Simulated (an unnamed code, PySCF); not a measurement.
Bond stretch in SMILES FC(F)F (CHF3). The C2–H5 bond (C2 also carries F, F, F; H5 carries nothing else) is stretched with both fragments frozen at the PBE0/def2-TZVP optimised geometry. Each curve is given relative to its own lowest point near equilibrium.

```
R / Å      A      B      C      D
-----  -----  -----  -----  -----
0.86   142.4  130.8  142.4  142.8
0.93    57.9   51.0   57.9   59.2
0.99    19.3   15.4   19.3   20.5
1.01    11.6    8.6   11.6   12.7
1.07     0.5    0.0    0.5    0.8
1.09     0.0    0.4    0.0    0.0
1.13     2.9    5.1    2.9    2.1
1.14     4.3    7.0    4.3    3.3
1.19    14.5   20.1   14.5   12.5
1.26    35.7   46.2   35.7   32.1
1.36    74.0   93.6   74.0   68.1
1.48   125.3  158.3  125.3  117.0
1.66   203.8  257.6  217.7  192.3
1.79   258.1  307.1  293.4  244.8
1.93   312.9  339.2  340.7  298.0
2.21   407.2  369.6  384.9  391.4
2.41   460.6  378.5  398.4  447.3
2.64   507.2  383.2  406.3  501.4
2.96   545.7  385.8  411.4  560.7
3.33   554.1  386.7  413.7  610.0
3.78   522.7  387.0  414.7  648.3
```

Energies in kJ/mol.

Question: Match the curves with the methods restricted B3LYP/3-21G in PySCF 2.14.0; restricted MP2 (frozen core)/3-21G (PySCF); the unnamed code with UHF/cc-pVTZ; unrestricted MP2 (frozen core)/3-21G (PySCF 2.14.0).

Answer: A is RMP2/3-21G; B is UHF; C is UMP2/3-21G; D is RKS-B3LYP/3-21G.

The restricted form behind RMP2/3-21G, RKS-B3LYP/3-21G keeps the bonding electrons paired and can't separate into open-shell fragments. The unrestricted determinant behind UMP2/3-21G, UHF is spin-contaminated at 1.66 to 3.78 Å (<S²> up to 1.0, against 0.00 for a pure singlet).
